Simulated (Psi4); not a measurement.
# BHO2 (oxoborinic acid) at HSE06/def2-TZVPP

Aim: the vertical ionisation energy of BHO2 (oxoborinic acid) at HSE06/def2-TZVPP, from 2 runs. 

Program for the calculation: Psi4 1.11.

### 1 The system as given

BHO2 has 4 atoms, charge 0, and is taken as a singlet. As SMILES, `O=BO`. The shape is that of a PBE0-D4/def2-TZVP optimisation.

Bond lengths: O1–B2 1.210 Å, B2–O3 1.322 Å, O3–H4 0.960 Å. Angles: O1–B2–O3 177.5°, B2–O3–H4 117.0°.

### 2 The energy at HSE06/def2-TZVPP

Contents of calc.inp:

```
memory 1600 mb

molecule {
  O     -1.555100     0.523500     0.428500
  B     -0.423900     0.132000     0.248600
  O      0.816700    -0.302000     0.108600
  H      1.162300    -0.353500    -0.785700
  symmetry c1
  no_reorient
  no_com
}

set {
  basis def2-TZVPP
  puream true
  e_convergence 1e-09
  d_convergence 1e-08
  scf_type pk
  dft_radial_points 99
  dft_spherical_points 590
}

energy("hse06")
```

Started as:

```sh
psi4 -i calc.inp -o calc.out -n 1
```

calc.out:

```text
[...]
  Running in c1 symmetry.
[...]
  Nuclear repulsion =   54.005576575383920
[...]
  Multiplicity = 1
[...]
  Nalpha       = 11
  Nbeta        = 11
[...]
    Number of basis functions: 107
[...]
   @RKS iter   1:  -175.56947642332770   -4.11178e-01   8.88571e-03 ADIIS/DIIS
[...]
   @RKS iter  11:  -175.88234835316615   -1.42109e-12   1.17070e-09 DIIS
[...]
    Orbital Energies [Eh]
    ---------------------
    Doubly Occupied:
       1A    -19.268041     2A    -19.175033     3A     -6.825346
       4A     -1.104000     5A     -0.986276     6A     -0.625066
       7A     -0.465612     8A     -0.434253     9A     -0.409673
      10A     -0.340640    11A     -0.329938
[...]
  @RKS Final Energy:  -175.88234835316615
   => Energetics <=
    Nuclear Repulsion Energy =             54.0055765753839196
    One-Electron Energy =                -347.8647831489001874
    Two-Electron Energy =                 134.6183690575587377
    DFT Exchange-Correlation Energy =     -16.6415108372086458
    Empirical Dispersion Energy =           0.0000000000000000
    VV10 Nonlocal Energy =                  0.0000000000000000
    Total Energy =                       -175.8823483531661509
[...]
 Multipole Moments:
 ------------------------------------------------------------------------------------
     Multipole            Electronic (a.u.)      Nuclear  (a.u.)        Total (a.u.)
 ------------------------------------------------------------------------------------
 L = 1.  Multiply by 2.5417464519 to convert [e a0] to [Debye]
 Dipole X            :         14.2135999          -12.9718360            1.2417639
 Dipole Y            :         -4.3096228            3.9277958           -0.3818271
 Dipole Z            :         -9.7722147            8.9839470           -0.7882677
 Magnitude           :                                                    1.5195840
[...]
```

It took 56 s on 1 thread of Intel Xeon Platinum 8175M at 2.50GHz (Skylake/Cascade Lake), shared host; peak memory 0.71 GiB.

### 3 The doublet cation

Contents of job.py:

```python
import psi4

psi4.set_memory(1600000000)
psi4.set_num_threads(1)
psi4.set_output_file('psi4.out', False)

molecule = psi4.geometry("""
1 2
O     -1.555100     0.523500     0.428500
B     -0.423900     0.132000     0.248600
O      0.816700    -0.302000     0.108600
H      1.162300    -0.353500    -0.785700
symmetry c1
no_reorient
no_com
""")

psi4.set_options({
    'basis': 'def2-TZVPP',
    'reference': 'uks',
    'puream': True,
    'e_convergence': 1e-09,
    'd_convergence': 1e-08,
    'scf_type': 'pk',
    'dft_radial_points': 99,
    'dft_spherical_points': 590,
    'maxiter': 200,
})

result = psi4.energy("hse06")
print(f'hse06 energy: {result:.10f} Eh')
```

Started as:

```sh
python job.py
```

psi4.out:

```text
[...]
  Running in c1 symmetry.
[...]
  Nuclear repulsion =   54.005576575383920
[...]
  Multiplicity = 2
[...]
  Nalpha       = 11
  Nbeta        = 10
[...]
    Number of basis functions: 107
[...]
   @UKS iter   1:  -175.31223391850969   -1.53935e-01   5.32760e-03 DIIS/ADIIS
[...]
   @UKS iter  13:  -175.43401631914321   -3.83125e-11   9.23128e-09 DIIS
[...]
   @S^2 Observed:                7.628828619E-01
[...]
    Orbital Energies [Eh]
    ---------------------
    Alpha Occupied:
       1A    -19.607330     2A    -19.591928     3A     -7.190331
       4A     -1.414925     5A     -1.412231     6A     -0.921737
       7A     -0.801583     8A     -0.798421     9A     -0.768112
      10A     -0.721622    11A     -0.714147
    Alpha Virtual:
      12A     -0.272556    13A     -0.263462    14A     -0.255872
      15A     -0.164163    16A     -0.079973    17A     -0.078705
      18A     -0.039316    19A     -0.032387    20A      0.087215
      21A      0.102504    22A      0.129346    23A      0.161133
      24A      0.188494    25A      0.196943    26A      0.283078
[...]
  @UKS Final Energy:  -175.43401631914321
   => Energetics <=
    Nuclear Repulsion Energy =             54.0055765753839196
    One-Electron Energy =                -340.1979664575206925
    Two-Electron Energy =                 127.1116254021829945
    DFT Exchange-Correlation Energy =     -16.3532518391894541
    Empirical Dispersion Energy =           0.0000000000000000
    VV10 Nonlocal Energy =                  0.0000000000000000
    Total Energy =                       -175.4340163191432111
[...]
 Multipole Moments:
 ------------------------------------------------------------------------------------
     Multipole            Electronic (a.u.)      Nuclear  (a.u.)        Total (a.u.)
 ------------------------------------------------------------------------------------
 L = 1.  Multiply by 2.5417464519 to convert [e a0] to [Debye]
 Dipole X            :         12.9719389          -12.9718360            0.0001029
 Dipole Y            :         -3.9033735            3.9277958            0.0244223
 Dipole Z            :         -9.2854894            8.9839470           -0.3015424
 Magnitude           :                                                    0.3025298
[...]
```

The script printed:

```text
Memory set to   1.490 GiB by Python driver.
  Threads set to 1 by Python driver.
hse06 energy: -175.4340163191 Eh
```

Run time: 79 s. Hardware: 1 thread of Intel Xeon Platinum 8175M at 2.50GHz (Skylake/Cascade Lake), shared host; peak memory 0.71 GiB.

### 4 Summary of results

At HSE06/def2-TZVPP:

| quantity | value |
| --- | --- |
| singlet BHO2: total energy | -175.88235 Eh |
| singlet BHO2: dipole moment | 3.86 D |
| singlet BHO2: HOMO energy | -8.98 eV |
| singlet BHO2: LUMO energy | -0.85 eV |
| singlet BHO2: HOMO–LUMO gap | 8.13 eV |
| doublet cation: total energy | -175.43402 Eh |
| doublet cation: HOMO energy (highest over α and β) | -18.91 eV |
| doublet cation: LUMO energy (lowest over α and β) | -15.42 eV |
| doublet cation: ⟨S²⟩ | 0.763 |
| vertical ionisation energy (to the doublet cation) | 12.200 eV |

**Reading.** Removing an electron at fixed nuclei costs 12.20 eV (1177 kJ/mol). −ε(HOMO) before ionisation, 8.98 eV, is 3.22 eV below this ionisation energy.
